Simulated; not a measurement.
in.yaml

```yaml
crystal:
  periodic: [false, false, false]
  atoms:
    - {symbol: Cl, position_ang: [0.000000, 0.334515, 1.618034]}
    - {symbol: N, position_ang: [0.000000, 1.033293, -1.756376]}
    - {symbol: Ga, position_ang: [0.000000, -0.386699, -0.430861]}
    - {symbol: H, position_ang: [0.000000, 0.624237, -2.700788]}
basis:
  gaussian: {orbitals: cc-pVDZ, fitting: {mean_field: def2-universal-jkfit}}
magnetization: {spin_polarized: false, initial_magnetization: 2}
hamiltonian: {xc: {name: r2SCAN}}
correlation: {method: fic_mrcisd_q, electrons: valence, diis_vectors: 2}
```

```sh
$ dft run in.yaml --threads 1 --pin off --events-out ev --progress --plain --max-ram 2393MiB
```

Q: What does the program do with this input?

A: Refused. The settings were drawn as a stress test.
```
Error: "diis_vectors" apply only to coupled cluster; leave them out
```

Run time: the CCSD(T)/cc-pVDZ run behind this (4 atoms in its input) lasted 0.03 s of wall time on one thread of Arm Neoverse V2. The host was shared with other jobs. The program was a development build.
